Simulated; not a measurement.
Program: an electronic-structure code.

input.yaml

```yaml
crystal:
  periodic: [false, false, false]
  atoms:
    - { symbol: Al, position_ang: [-0.017945, -0.005265, 0.19439] }
    - { symbol: H, position_ang: [-0.031518, 0.728852, 1.620621] }
    - { symbol: H, position_ang: [1.356525, 0.061903, -0.629538] }
    - { symbol: C, position_ang: [-1.715472, -0.036064, -0.846866] }
    - { symbol: H, position_ang: [-2.582355, -0.321025, -0.237868] }
    - { symbol: H, position_ang: [-1.938386, 0.957154, -1.253691] }
    - { symbol: H, position_ang: [-1.677918, -0.719432, -1.704184] }
    - { symbol: "N", position_ang: [0.114131, -1.994096, 0.853045] }
    - { symbol: H, position_ang: [0.098111, -2.644173, 0.081666] }
    - { symbol: H, position_ang: [0.974538, -2.142463, 1.358648] }
    - { symbol: H, position_ang: [-0.647409, -2.231489, 1.470777] }
basis:
  gaussian: { orbitals: def2-SVP }
hamiltonian:
  xc: hf
neb:
  order_check: false
  images: 5
  f_tol: 0.05
  max_iterations: 8
  final_atoms:
    - { symbol: H, position_ang: [-0.03346148, -0.84943112, 3.22333516] }
    - { symbol: H, position_ang: [1.14041278, -2.15995061, 0.75465479] }
    - { symbol: H, position_ang: [-0.47466985, -2.42236543, 0.79376216] }
    - { symbol: "N", position_ang: [0.25303014, -1.85522336, 0.40174548] }
    - { symbol: H, position_ang: [-1.84832924, -0.19954671, -2.51206491] }
    - { symbol: H, position_ang: [-2.00317165, 0.96454518, -1.20941775] }
    - { symbol: H, position_ang: [-2.56017215, -0.69425561, -0.97387548] }
    - { symbol: C, position_ang: [-1.77304416, -0.08407341, -1.42542933] }
    - { symbol: H, position_ang: [1.32797696, 0.18034672, -1.2982806] }
    - { symbol: H, position_ang: [-0.12176946, -0.66592161, 3.94221853] }
    - { symbol: Al, position_ang: [0.02550012, -0.56022204, -0.78964805] }
  initial_path: idpp
```

Run as:

```bash
$ dft run input.yaml --threads 1 --pin off --max-ram 2048MiB --backend cpu --events-out ev --progress --plain --runs-dir out
```

Question: Does this input run?

Answer: The program refused the input.

```
Error: 4 input errors — fix all and re-run
  1. invalid value for `neb.final_atoms`: atom 0 is H but atom 0 of crystal.atoms is Al — the final endpoint must list the same atoms in the same order
  2. invalid value for `neb.final_atoms`: atom 3 is N but atom 3 of crystal.atoms is C — the final endpoint must list the same atoms in the same order
  3. invalid value for `neb.final_atoms`: atom 7 is C but atom 7 of crystal.atoms is N — the final endpoint must list the same atoms in the same order
  4. invalid value for `neb.final_atoms`: atom 10 is Al but atom 10 of crystal.atoms is H — the final endpoint must list the same atoms in the same order
```

The run behind this (11 atoms in its input) lasted 0.03 s of wall time on one thread of Arm Neoverse V1. The host was shared with other jobs. The program was a development build.
